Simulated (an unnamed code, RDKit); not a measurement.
Dimer: H2S (SMILES S) (first 3 atoms) with H2S (SMILES S); geometry from B3LYP-D3(BJ)/def2-TZVP, rigid monomers moved along the line of their centres of mass till S1···H5 is 3.12 Å.
(charge 0, multiplicity 1):
```xyz
6

S     -0.53155    -0.17018    -0.04666
H      0.13574     0.98160    -0.22418
H      0.51172    -0.91038    -0.45543
S      1.24177    -0.47570     4.03103
H      0.58796    -0.38398     2.85640
H      0.16123    -0.95352     4.66818
```

Counterpoise-corrected where a basis set is named; no monomer relaxation.

Cores are frozen in the correlated methods. CBS(a, b) extrapolates the correlation energy as X⁻³ and adds the Hartree–Fock energy of set b.

Programs: unnamed code (Gaussian basis) for Hartree–Fock, density functionals and correlated methods; RDKit for the force fields. Values without a source in brackets are computed.

Problem. Give the interaction energy at the level MMFF94.

Solution. -3 kJ/mol

The unnamed code is a first-principles code.
